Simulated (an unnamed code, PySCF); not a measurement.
Donors bound to Ga(CH3)3. Isolated molecules, 0 K electronic values unless said otherwise. One relaxed conformer stands for each flexible species; it need not be the lowest. Strings in code marks are SMILES.

Quantity: electronic binding energy of the ligand (relaxed singlet parts, no counterpoise or zero-point term), in kcal/mol.

Level 1: frozen-core CCSD(T)/cc-pVTZ // PBE0-D3(BJ)/def2-SVP (unnamed code)
Level 2: B3LYP-D3(BJ)/def2-TZVP // PBE0-D3(BJ)/def2-SVP (PySCF)
Level 3: M06-2X/def2-TZVP // PBE0-D3(BJ)/def2-SVP (PySCF)
Level 4: PBE-D3(BJ)/def2-TZVP // PBE0-D3(BJ)/def2-SVP (PySCF)

```tsv
species	level 2	level 3	level 4
NCH: [Ga(CH3)3(NCH)]	8.63	10.3	8.65
CH3CN: [Ga(CH3)3(CH3CN)]	11.2	13.0	11.1
NH3: [Ga(CH3)3(NH3)]	18.3	20.9	18.4
CH3OH: [Ga(CH3)3(CH3OH)]	13.4	16.1	12.6
H2S: [Ga(CH3)3(H2S)]	8.52	9.19	9.08
H2O: [Ga(CH3)3(H2O)]	11.3	14.1	11.5
```

Q: What does level 1 give for each?

A: 
- NCH: [Ga(CH3)3(NCH)]: 10.8
- CH3CN: [Ga(CH3)3(CH3CN)]: 14.0
- NH3: [Ga(CH3)3(NH3)]: 21.9
- CH3OH: [Ga(CH3)3(CH3OH)]: 16.5
- H2S: [Ga(CH3)3(H2S)]: 8.49
- H2O: [Ga(CH3)3(H2O)]: 14.2
